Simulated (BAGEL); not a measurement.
**HF/STO-3G (density fitting with qzvpp-jkfit) run of CHClFN (SMILES [H]/N=C(/F)Cl)**

What is the vertical electron affinity of CHClFN at HF/STO-3G (density fitting with qzvpp-jkfit)? 

The results are computed with BAGEL 1.2.2.

## 1. The molecule

CHClFN has 5 atoms, charge 0, and is taken as a singlet. As SMILES, `[H]/N=C(/F)Cl`. The shape is that of a PBE0-D4/def2-TZVP optimisation.

Bond lengths: N1–C2 1.237 Å, C2–F3 1.314 Å, C2–Cl4 1.729 Å, N1–H5 1.013 Å. Angles: N1–C2–F3 121.4°, N1–C2–Cl4 128.7°, F3–C2–Cl4 110.0°, C2–N1–H5 112.7°.

## 2. The energy at HF/STO-3G (density fitting with qzvpp-jkfit)

hf.json reads:

```json
{ "bagel" : [

{
  "title" : "molecule",
  "basis" : "sto-3g",
  "df_basis" : "qzvpp-jkfit",
  "angstrom" : true,
  "geometry" : [
    { "atom" : "N", "xyz" : [    0.321100,    0.940500,    0.274400 ] },
    { "atom" : "C", "xyz" : [    0.137900,   -0.274600,    0.128500 ] },
    { "atom" : "F", "xyz" : [    0.810300,   -1.157400,    0.832100 ] },
    { "atom" : "Cl", "xyz" : [   -0.953500,   -1.081700,   -0.943200 ] },
    { "atom" : "H", "xyz" : [   -0.266000,    1.499600,   -0.333300 ] }
  ]
},
{ "title" : "hf" },
{ "title" : "print", "file" : "orbitals.molden", "orbitals" : true }

]}
```

Started as:

```
$ BAGEL_NUM_THREADS=1 BAGEL hf.json > hf.out
```

Log:

```text
* using 1 threads per process

  ===============================================================
  ===============================================================

  *** Geometry ***

  { "atom" : "N", "xyz" : [      0.606791,      1.777287,      0.518541 ] },
  { "atom" : "C", "xyz" : [      0.260593,     -0.518919,      0.242830 ] },
  { "atom" : "F", "xyz" : [      1.531245,     -2.187169,      1.572441 ] },
  { "atom" : "Cl", "xyz" : [     -1.801854,     -2.044117,     -1.782390 ] },
  { "atom" : "H", "xyz" : [     -0.502667,      2.833833,     -0.629846 ] },

  Number of auxiliary basis functions:      375

  Since a DF basis is specified, we compute 2- and 3-index integrals:
    o Being stored without compression. Storage requirement is 0.002 GB

  Number of basis functions:       25
  Number of electrons      :       40

    * METHOD: MOLECULE                             0.07

  *** RHF ***

  === Nuclear Repulsion ===
   151.8811509538

      * DIIS with orbital gradients will be used.

  === RHF iteration (sto-3g) ===
      0       -644.12654074          0.03030421           0.01
      1       -644.24891529          0.01639832           0.01
      2       -644.29013438          0.00209812           0.01
      3       -644.29176301          0.00087955           0.01
      4       -644.29223608          0.00023805           0.01
      5       -644.29227093          0.00004425           0.01
      6       -644.29227195          0.00000982           0.01
      7       -644.29227199          0.00000128           0.01
      8       -644.29227199          0.00000039           0.01
      9       -644.29227199          0.00000016           0.01
     10       -644.29227199          0.00000003           0.01
     11       -644.29227199          0.00000001           0.01
    * SCF iteration converged.

    * Permanent dipole moment:
           (    0.188920,    -0.235628,     0.197265) a.u.

    * METHOD: HF                                   0.13

    * METHOD: PRINT                                0.00

  ===============================================================
```

Run time: 0.34 s. Hardware: 1 thread of Arm Neoverse V2, shared host.

## 3. The doublet anion, same level

input.json reads:

```json
{ "bagel": [

{
  "title": "molecule",
  "basis": "sto-3g",
  "df_basis": "qzvpp-jkfit",
  "angstrom": true,
  "geometry": [
    { "atom": "N", "xyz": [       0.321100,       0.940500,       0.274400 ] },
    { "atom": "C", "xyz": [       0.137900,      -0.274600,       0.128500 ] },
    { "atom": "F", "xyz": [       0.810300,      -1.157400,       0.832100 ] },
    { "atom": "Cl", "xyz": [      -0.953500,      -1.081700,      -0.943200 ] },
    { "atom": "H", "xyz": [      -0.266000,       1.499600,      -0.333300 ] }
  ]
},

{ "title": "uhf", "charge": -1, "nopen": 1 },

{ "title": "print", "file": "orbitals.molden", "orbitals": true }

]}
```

Started as:

```
$ BAGEL_NUM_THREADS=1 BAGEL input.json > input.out
```

Log:

```text
* using 1 threads per process

  ===============================================================
  ===============================================================

  *** Geometry ***

  { "atom" : "N", "xyz" : [      0.606791,      1.777287,      0.518541 ] },
  { "atom" : "C", "xyz" : [      0.260593,     -0.518919,      0.242830 ] },
  { "atom" : "F", "xyz" : [      1.531245,     -2.187169,      1.572441 ] },
  { "atom" : "Cl", "xyz" : [     -1.801854,     -2.044117,     -1.782390 ] },
  { "atom" : "H", "xyz" : [     -0.502667,      2.833833,     -0.629846 ] },

  Number of auxiliary basis functions:      375

  Since a DF basis is specified, we compute 2- and 3-index integrals:
    o Being stored without compression. Storage requirement is 0.002 GB

  Number of basis functions:       25
  Number of electrons      :       40

    * METHOD: MOLECULE                             0.07

  *** Open-shell HF ***

  === Nuclear Repulsion ===
   151.8811509538

      * DIIS with orbital gradients will be used.

  === UHF iteration (sto-3g) ===
      0       -643.98766569          0.03714915           0.01
      1       -644.06085727          0.01119125           0.01
      2       -644.06848302          0.00352845           0.01
      3       -644.06969279          0.00145311           0.01
      4       -644.07030380          0.00067649           0.01
      5       -644.07046809          0.00012131           0.01
      6       -644.07047468          0.00001741           0.01
      7       -644.07047527          0.00000389           0.01
      8       -644.07047543          0.00000184           0.01
      9       -644.07047551          0.00000052           0.01
     10       -644.07047552          0.00000019           0.01
     11       -644.07047552          0.00000005           0.01
     12       -644.07047552          0.00000002           0.01
     13       -644.07047552          0.00000001           0.01
     14       -644.07047552          0.00000001           0.01
    * SCF iteration converged.

    * S^2 (UHF) is 0.7557

    * Permanent dipole moment:
           (    0.438365,     0.805613,     0.415342) a.u.

    * METHOD: UHF                                  0.25

    * METHOD: PRINT                                0.00

  ===============================================================
```

Wall time 0.46 s (1 thread of Arm Neoverse V2, shared host).

## 4. Outcome

At HF/STO-3G (density fitting with qzvpp-jkfit):

```
                                         quantity          value
                     singlet CHClFN: total energy  -644.29227 Eh
                    singlet CHClFN: dipole moment         0.92 D
                      singlet CHClFN: HOMO energy      -10.44 eV
                      singlet CHClFN: LUMO energy        7.20 eV
                    singlet CHClFN: HOMO–LUMO gap       17.64 eV
                      doublet anion: total energy  -644.07048 Eh
                              doublet anion: ⟨S²⟩          0.756
vertical electron affinity (to the doublet anion)      -6.035 eV
```

**Reading.** The anion lies 6.04 eV (139 kcal/mol) above the neutral: the electron isn't bound at this level, and such a value depends on the basis. Without diffuse functions anions come out too high. Hartree–Fock misses the correlation that binds many anions. In a minimal basis such a difference can be off by several eV, whatever the method.
